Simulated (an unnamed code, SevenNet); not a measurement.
For 1T (CdI2-type) TaSe2 (undistorted form, which takes a superstructure on cooling), the machine-learned potential SevenNet-l3i5 (trained on PBE and PBE+U data) gives:

| Item | Result |
|---|---|
| lattice constant a | 3.499 Å |
| c axis length | 6.860 Å |

Q: What does HSE06 in the unnamed code (PAW) give for the same quantities?

A: 
- lattice constant a: 3.478 Å (falls by 0.6 %)
- lattice parameter c: 6.797 Å (drops by 0.9 %)

Changes are worked out from the printed values.

Unless a cell is named, each level is at its own relaxed cell (SevenNet-l3i5 24.25, HSE06 23.74 Å³/atom). The layers are soft against each other: a fit to the HSE06 pressures puts the volume at 23.94 Å³/atom instead, so the small drop in c is uncertain.

Levels without +SOC leave out spin–orbit coupling, which shifts energies and cells of such heavy elements.

Caveats: the cell comes from a level without a dispersion term, which matters for the spacing of layers, chains or molecules (HSE06, and SevenNet-l3i5 through its PBE training data); the relaxation could not lower the start's symmetry, so the cell can be a saddle point above a distorted one (SevenNet-l3i5, HSE06). The unnamed code's density-functional and Hartree–Fock values are scalar-relativistic unless marked +SOC, with PAW data made under PBE.

The unnamed code is a program for electronic structure.
